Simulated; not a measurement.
Input for the program: R-wB97X-V/def2-TZVPPD on C3H4 (SMILES C=C=C) with ghost functions. Files ending in .json are basis or fitting sets from the Basis Set Exchange.

Input:
```yaml
crystal:
  periodic: [false, false, false]
  atoms:
    - {symbol: C, position_ang: [-0.07246815, -1.53934051, 3.21178979]}
    - {symbol: C, position_ang: [-0.08901531, -0.35105474, 3.73888572]}
    - {symbol: C, position_ang: [-0.10435326, 0.84120718, 4.25632195]}
    - {symbol: H, position_ang: [-0.98348436, -2.01586776, 2.86839807]}
    - {symbol: H, position_ang: [0.85296028, -2.09206034, 3.09772816]}
    - {symbol: H, position_ang: [0.00952165, 1.72363044, 3.63674187]}
    - {symbol: H, position_ang: [-0.23124782, 0.99190981, 5.32211713]}
basis:
  gaussian:
    orbitals: def2-TZVPPD.json
    ghost_atoms:
      - {symbol: N, position_ang: [0.30354768, 1.69793685, 0.84836188]}
      - {symbol: N, position_ang: [0.31512451, 0.74417632, 0.31923992]}
hamiltonian:
  xc: {name: wB97X-V}
scf: {lower_state_search: off}
```

Output:

```
WARN dft: RAYON_NUM_THREADS=2 ignored (pool sized by the plan → 2); use --threads N
Functional definition: wB97X-V
these checks for a lower state are left out or cut short: stability, starts, cluster_reference, orbital_swaps, neighbouring_geometries, increment
integrals: 0.19 GiB planned
1112 factors; their error is unknown
integrals: 0.22 GiB planned
317 factors; integrals over basis functions are off by at most 3.4e-5 eV
mean field: 1.68 GiB planned
mean field evaluation 1: about -3171.8509 eV, gradient 3.4e1 eV
mean field evaluation 2: about -3173.6867 eV, gradient 1.9e1 eV
mean field evaluation 4: about -3174.4914 eV, gradient 9.6e-1 eV
mean field evaluation 8: about -3174.4882 eV, gradient 5.3e-1 eV
mean field evaluation 16: about -3174.4885 eV, gradient 1.3e-5 eV
mean field -3174.48852390 eV, -116.6603015078 hartree, gradient 2.9e-6 eV, S^2 0.000000; 0 other end points of the search recorded, 0 dependent functions left out
reference -3174.48852204 eV, -116.6603014395 hartree; 11, 11 occupied and 242, 242 virtual orbitals, 1112 factors
Total energy: -3174.48852204 eV, -116.6603014395 hartree
Checks for a lower state left out: stability, starts, cluster_reference, orbital_swaps, neighbouring_geometries, increment
```

Self-consistency was reached.

Cost: around 9 core-seconds (rough).
